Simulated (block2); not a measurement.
**AlCl (aluminium monochloride): DMRG/STO-3G (start occupation bias 0.1)**

Aim: a single-point energy of AlCl (aluminium monochloride). 

The results are computed with block2 0.5.4.

## (1) The structure to begin with

AlCl has 2 atoms, charge 0, and is taken as a singlet. SMILES: `[Al][Cl]`. Geometry: the measured bond length.

Bond lengths: Al1–Cl2 2.130 Å.

## (2) The energy at DMRG/STO-3G (start occupation bias 0.1)

Input file integrals.py:

```python
import numpy as np
from pyscf import ao2mo, gto, lo, mcscf, scf
from pyscf.tools import fcidump

geom = """
Al     0.00000000     0.00000000     0.00000000
Cl     0.00000000     0.00000000     4.02533018
"""
mol = gto.M(
    atom=geom,
    basis="sto-3g",
    unit="bohr",
    spin=0,
    verbose=3,
)
print("nao                      = %d" % (mol.nao))
mf = scf.RHF(mol)
mf.conv_tol = 1e-10
mf.max_cycle = 200
mf.kernel()
if not mf.converged:
    mf = mf.newton().run(mf.mo_coeff, mf.mo_occ)
print("E(HF)                    = %.10f" % (mf.e_tot))
mo = mf.mo_coeff.copy()
for a, b in ((10, 15), (15, 18)):
    if b - a > 1:
        mo[:, a:b] = lo.Boys(mol, mo[:, a:b]).kernel()
mf.mo_coeff = mo
cas = mcscf.CASCI(mf, 8, 10)
h1, ecore = cas.get_h1eff()
fcidump.from_integrals("FCIDUMP", h1, cas.get_h2eff(), 8, 10, nuc=ecore, ms=0)
ci = mcscf.CASCI(mf, 8, (5, 5))
ci.fix_spin_(ss=0)
ci.fcisolver.conv_tol = 1e-10
ci.fcisolver.max_cycle = 200
ci.kernel()
print("E(FCI)                   = %.10f" % (ci.e_tot))
```

Input file block.conf:

```
sym c1
orbitals FCIDUMP
nelec 10
spin 0
irrep 1
occ 2 2 2 2 2 0 0 0
cbias 0.1
schedule
0 50 1E-08 1E-04
1 100 1E-08 1E-05
2 100 1E-09 0.0
end
maxiter 8
sweep_tol 1E-07
gaopt default
mem 2g
num_thrds 1
prefix ./tmp
outputlevel 2
onepdm
```

On the command line:

```sh
$ python integrals.py && block2main block.conf
```

What it wrote:

```text
$ python integrals.py
nao                      = 18
converged SCF energy = -693.656608096927
E(HF)                    = -693.6566080969

WARN: Initial orbitals are close to convergence. Adding a small perturbation.

CASCI E = -693.695199373643  E(CI) = -21.6058512051251  S^2 = 0.0000000
E(FCI)                   = -693.6951993736

$ block2main block.conf

[... 63 lines left out ...]
 --> Site =    4-   5 .. Mmps =   50 Ndav =   2 E =   -693.6951977554 Error = 1.35e-07 FLOPS = 1.76e+08 Tdav = 0.00 T = 0.03
[... 16 lines left out ...]
 <-- Site =    1-   2 .. Mmps =   61 Ndav =   1 E =   -693.6951986960 Error = 2.34e-14 FLOPS = 6.94e+08 Tdav = 0.00 T = 0.07
[... 16 lines left out ...]
 --> Site =    6-   7 .. Mmps =    3 Ndav =   1 E =   -693.6951992999 Error = 3.55e-16 FLOPS = 6.34e+06 Tdav = 0.00 T = 0.01
[... 24 lines left out ...]
Final canonical form =  CRRRRRRR 0
[... 26 lines left out ...]
 --> Site =    1-   2 .. Nterms =           13 Error =  0.000000000000/ 0.000000000000 FLOPS = 1.24e+08 Tmult = 0.00 T = 0.01
 --> Site =    2-   3 .. Nterms =           11 Error =  0.000000000000/ 0.000000000000 FLOPS = 4.84e+08 Tmult = 0.00 T = 0.02
 --> Site =    3-   4 .. Nterms =            9 Error =  0.000000000000/ 0.000000000000 FLOPS = 3.40e+07 Tmult = 0.00 T = 0.03
 --> Site =    4-   5 .. Nterms =            7 Error =  0.000000000000/ 0.000000000000 FLOPS = 2.84e+07 Tmult = 0.01 T = 0.02
 --> Site =    5-   6 .. Nterms =            5 Error =  0.000000000000/ 0.000000000000 FLOPS = 2.35e+07 Tmult = 0.00 T = 0.02
 --> Site =    6-   7 .. Nterms =            4 Error =  0.000000000000/ 0.000000000000 FLOPS = 6.29e+06 Tmult = 0.00 T = 0.02
[... 7 lines left out ...]
NPDM Sorting | Nsites =     8 | Nmaxops =  2 | DotSite = 2 | SymbolFree = T | Compressed = T | LowMem = F | Mem = 512 B
 Site =     0 ..  T = 0.000
 Site =     1 ..  T = 0.000
 Site =     2 ..  T = 0.000
 Site =     3 ..  T = 0.000
 Site =     4 ..  T = 0.000
 Site =     5 ..  T = 0.000
 Site =     6 ..  T = 0.000
Ttotal =      0.000

DMRG OCC =   1.994 1.998 1.997 1.997 1.917 0.041 0.041 0.017
```

Run time: 9.6 s. Hardware: 1 thread of Intel Xeon at 2.50GHz (Skylake/Cascade Lake), shared host; peak memory 0.18 GiB.

## (3) Outcome

Level: DMRG/STO-3G (start occupation bias 0.1), 10 core orbitals frozen.

| quantity | value |
| --- | --- |
| total energy | -693.69520 Eh |
